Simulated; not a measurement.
Input file for the program: R-PBE0/def2-TZVPPD on CH2F2 (SMILES FCF) with ghost functions, monomers drawn apart or pushed together. Files ending in .json are basis or fitting sets from the Basis Set Exchange.

Input:
```yaml
crystal:
  periodic: [false, false, false]
  atoms:
    - {symbol: F, position_ang: [-1.09926043, 0.13363328, 3.50899896]}
    - {symbol: C, position_ang: [0.22720114, 0.10609130, 3.84344511]}
    - {symbol: F, position_ang: [0.46413252, -1.02922127, 4.55474679]}
    - {symbol: H, position_ang: [0.43871072, 0.96911074, 4.47614751]}
    - {symbol: H, position_ang: [0.81345700, 0.07949093, 2.92464492]}
basis:
  gaussian:
    orbitals: def2-TZVPPD.json
    ghost_atoms:
      - {symbol: C, position_ang: [0.59922706, 0.01699189, -0.69717942]}
      - {symbol: C, position_ang: [-0.35211841, -0.06359447, 0.02537379]}
      - {symbol: H, position_ang: [1.43727515, 0.08577140, -1.34713562]}
      - {symbol: H, position_ang: [-1.18549028, -0.13471466, 0.68289286]}
hamiltonian:
  xc: {name: PBE0}
scf: {lower_state_search: off}
```

The log:

```
WARN dft: RAYON_NUM_THREADS=1 ignored (pool sized by the plan → 1); use --threads N
Functional definition: PBE0
these checks for a lower state are left out or cut short: stability, starts, cluster_reference, orbital_swaps, neighbouring_geometries, increment
integrals: 0.14 GiB planned
1102 factors; their error is unknown
mean field: 1.32 GiB planned
mean field evaluation 1: about -6498.4456 eV, gradient 2.9e1 eV
mean field evaluation 2: about -6498.1682 eV, gradient 3.3e1 eV
mean field evaluation 4: about -6499.6140 eV, gradient 1.2e0 eV
mean field evaluation 8: about -6499.6229 eV, gradient 4.2e-1 eV
mean field evaluation 16: about -6499.6230 eV, gradient 3.9e-7 eV
mean field -6499.62303699 eV, -238.8567410065 hartree, gradient 3.9e-7 eV, S^2 0.000000; 0 other end points of the search recorded, 0 dependent functions left out
reference -6499.62307139 eV, -238.8567422707 hartree; 13, 13 occupied and 246, 246 virtual orbitals, 1102 factors
Total energy: -6499.62307139 eV, -238.8567422707 hartree
Checks for a lower state left out: stability, starts, cluster_reference, orbital_swaps, neighbouring_geometries, increment
```

Self-consistency was reached.

Cost: about 1.5 core-seconds (a rough figure).
